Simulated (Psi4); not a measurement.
# revPBE/def2-TZVPPD run of SiHF (SMILES F[SiH])

What is the vertical ionisation energy of SiHF at revPBE/def2-TZVPPD? 

The results are computed with Psi4 1.11.

2 further runs of the same task are left out: 2 set aside as unsound or not needed.

## (1) The molecule

SiHF: 3 atoms, total charge 0, spin state singlet. SMILES: `F[SiH]`. The coordinates come from a PBE0-D4/def2-TZVP relaxation.

Bond lengths: F1–Si2 1.612 Å, Si2–H3 1.541 Å. Angles: F1–Si2–H3 96.3°.

## (2) A single-point energy at revPBE/def2-TZVPPD

File fhsi.json:

```json
{
 "schema_name": "qcschema_input",
 "schema_version": 1,
 "molecule": {
  "schema_name": "qcschema_molecule",
  "schema_version": 2,
  "symbols": ["F", "Si", "H"],
  "geometry": [-2.06017942, 0.04610932, -1.13818204, 0.35300084, 1.18939362, 0.3284344, 1.68639159, -1.35795719, 0.78480326],
  "molecular_charge": 0,
  "molecular_multiplicity": 1,
  "fix_symmetry": "c1"
 },
 "driver": "energy",
 "model": {
  "method": "revpbe",
  "basis": "def2-TZVPPD"
 },
 "keywords": {
  "puream": true,
  "e_convergence": 1e-09,
  "d_convergence": 1e-08,
  "scf_type": "pk",
  "dft_radial_points": 99,
  "dft_spherical_points": 590,
  "scf_properties": ["MULLIKEN_CHARGES", "LOWDIN_CHARGES", "DIPOLE"]
 }
}
```

Command:

```
$ psi4 --qcschema fhsi.json -n 1 --memory 2200MB
```

stdout:

```text
[...]
  Running in c1 symmetry.
[...]
  Nuclear repulsion =   48.194575458699951
[...]
  Multiplicity = 1
[...]
  Nalpha       = 12
  Nbeta        = 12
[...]
    Number of basis functions: 105
[...]
   @RKS iter   1:  -389.81333456521622   -3.16580e-01   4.81894e-03 ADIIS/DIIS
[...]
   @RKS iter  11:  -389.89206522941248   -6.25278e-13   2.01265e-09 DIIS
[...]
    Orbital Energies [Eh]
    ---------------------
    Doubly Occupied:
       1A    -65.473005     2A    -24.276383     3A     -5.101792
       4A     -3.512600     5A     -3.506781     6A     -3.500843
       7A     -1.097785     8A     -0.489543     9A     -0.397491
      10A     -0.395001    11A     -0.359840    12A     -0.215639
[...]
  @RKS Final Energy:  -389.89206522941248
   => Energetics <=
    Nuclear Repulsion Energy =             48.1945754586999513
    One-Electron Energy =                -636.9044998604265402
    Two-Electron Energy =                 230.4396678395102072
    DFT Exchange-Correlation Energy =     -31.6218086671961274
    Empirical Dispersion Energy =           0.0000000000000000
    VV10 Nonlocal Energy =                  0.0000000000000000
    Total Energy =                       -389.8920652294124807
[...]
 Multipole Moments:
 ------------------------------------------------------------------------------------
     Multipole            Electronic (a.u.)      Nuclear  (a.u.)        Total (a.u.)
 ------------------------------------------------------------------------------------
 L = 1.  Multiply by 2.5417464519 to convert [e a0] to [Debye]
 Dipole X            :         -1.7869413            2.1060013            0.3190601
 Dipole Y            :          0.7403513           -0.6919729            0.0483784
 Dipole Z            :         -0.0000000            0.0000000           -0.0000000
 Magnitude           :                                                    0.3227070
[...]
  Mulliken Charges: (a.u.)
   Center  Symbol    Alpha    Beta     Spin     Total
       1     F     4.60252  4.60252  0.00000 -0.20504
       2    SI     6.87074  6.87074  0.00000  0.25852
       3     H     0.52674  0.52674  0.00000 -0.05348
   Total alpha = 12.00000, Total beta = 12.00000, Total charge =  0.00000
  Lowdin Charges: (a.u.)
   Center  Symbol    Alpha    Beta     Spin     Total
       1     F     4.69198  4.69198  0.00000 -0.38397
       2    SI     6.68950  6.68950  0.00000  0.62099
       3     H     0.61851  0.61851  0.00000 -0.23702
[...]
```

The result, in JSON:

```text
{
 "driver": "energy",
 "model": {
  "method": "revpbe",
  "basis": "def2-TZVPPD"
 },
 "success": true,
 "return_result": -389.8920652294125,
 "properties": {
  "calcinfo_nbasis": 105,
  "calcinfo_nmo": 105,
  "calcinfo_nalpha": 12,
  "calcinfo_nbeta": 12,
  "calcinfo_natom": 3,
  "nuclear_repulsion_energy": 48.19457545869995,
  "return_energy": -389.8920652294125,
  "scf_one_electron_energy": -636.9044998604265,
  "scf_two_electron_energy": 230.4396678395102,
  "scf_xc_energy": -31.621808667196127,
  "scf_dipole_moment": [0.31906007079534926, 0.04837836701139331, -4.26768801926167e-08],
  "scf_total_energy": -389.8920652294125,
  "scf_iterations": 11
 }
}
```

Wall time 15 s (1 thread of Intel Xeon Platinum 8175M at 2.50GHz (Skylake/Cascade Lake), shared host); peak memory 0.9 GiB.

## (3) The doublet cation at the same level

File job.in:

```
memory 2200 MB

molecule {
  1 2
  F     -2.06017942     0.04610932    -1.13818204
  Si     0.35300084     1.18939362     0.32843440
  H      1.68639159    -1.35795719     0.78480326
  units bohr
  symmetry c1
  no_reorient
  no_com
}

set {
  basis                def2-TZVPPD
  reference            uks
  puream               true
  e_convergence        1e-09
  d_convergence        1e-08
  scf_type             pk
  dft_radial_points    99
  dft_spherical_points 590
  maxiter              100
}

E, wfn = energy('revpbe', return_wfn=True)
oeprop(wfn, 'MAYER_INDICES', 'WIBERG_LOWDIN_INDICES', 'DIPOLE', title='REVPBE')
print_variables()
```

Command:

```
$ psi4 job.in job.out -n 1
```

job.out:

```text
[...]
  Running in c1 symmetry.
[...]
  Nuclear repulsion =   48.194575458699973
[...]
  Multiplicity = 2
[...]
  Nalpha       = 12
  Nbeta        = 11
[...]
    Number of basis functions: 105
[...]
   @UKS iter   1:  -389.48280608463205    1.39488e-02   4.26443e-03 DIIS/ADIIS
[...]
   @UKS iter  12:  -389.54562121701508   -4.54747e-12   4.77445e-09 DIIS
[...]
   @S^2 Observed:                7.555984285E-01
[...]
    Orbital Energies [Eh]
    ---------------------
    Alpha Occupied:
       1A    -65.824512     2A    -24.558274     3A     -5.447675
       4A     -3.858290     5A     -3.851948     6A     -3.850119
       7A     -1.370580     8A     -0.778611     9A     -0.682792
      10A     -0.658566    11A     -0.647087    12A     -0.542127
    Alpha Virtual:
      13A     -0.413524    14A     -0.307004    15A     -0.234175
      16A     -0.167375    17A     -0.158405    18A     -0.120694
      19A     -0.107789    20A     -0.099871    21A     -0.088497
      22A     -0.078436    23A     -0.050618    24A     -0.027768
      25A      0.001263    26A      0.023355    27A      0.023809
[...]
  @UKS Final Energy:  -389.54562121701508
   => Energetics <=
    Nuclear Repulsion Energy =             48.1945754586999726
    One-Electron Energy =                -629.5492425100811715
    Two-Electron Energy =                 223.1353254161533073
    DFT Exchange-Correlation Energy =     -31.3262795817872153
    Empirical Dispersion Energy =           0.0000000000000000
    VV10 Nonlocal Energy =                  0.0000000000000000
    Total Energy =                       -389.5456212170150820
[...]
 Multipole Moments:
 ------------------------------------------------------------------------------------
     Multipole            Electronic (a.u.)      Nuclear  (a.u.)        Total (a.u.)
 ------------------------------------------------------------------------------------
 L = 1.  Multiply by 2.5417464519 to convert [e a0] to [Debye]
 Dipole X            :         12.6451380          -11.9132114            0.7319266
 Dipole Y            :        -14.5688357           15.7085374            1.1397017
 Dipole Z            :          5.3939570           -4.8607535            0.5332035
 Magnitude           :                                                    1.4556587
[...]
```

Run time: 25 s. Hardware: 1 thread of Intel Xeon Platinum 8175M at 2.50GHz (Skylake/Cascade Lake), shared host; peak memory 0.9 GiB.

## (4) Summary of results

Level: revPBE/def2-TZVPPD.

| quantity | value |
| --- | --- |
| singlet SiHF: total energy | -389.89207 Eh |
| singlet SiHF: dipole moment | 0.82 D |
| singlet SiHF: HOMO energy | -5.87 eV |
| singlet SiHF: LUMO energy | -3.51 eV |
| singlet SiHF: HOMO–LUMO gap | 2.35 eV |
| doublet cation: total energy | -389.54562 Eh |
| doublet cation: HOMO energy (highest over α and β) | -14.75 eV |
| doublet cation: LUMO energy (lowest over α and β) | -12.90 eV |
| doublet cation: ⟨S²⟩ | 0.756 |
| vertical ionisation energy (to the doublet cation) | 9.427 eV |

What this shows: The vertical ionisation energy comes to 9.43 eV (910 kJ/mol). −ε(HOMO) before ionisation, 5.87 eV, is 3.56 eV below this ionisation energy.
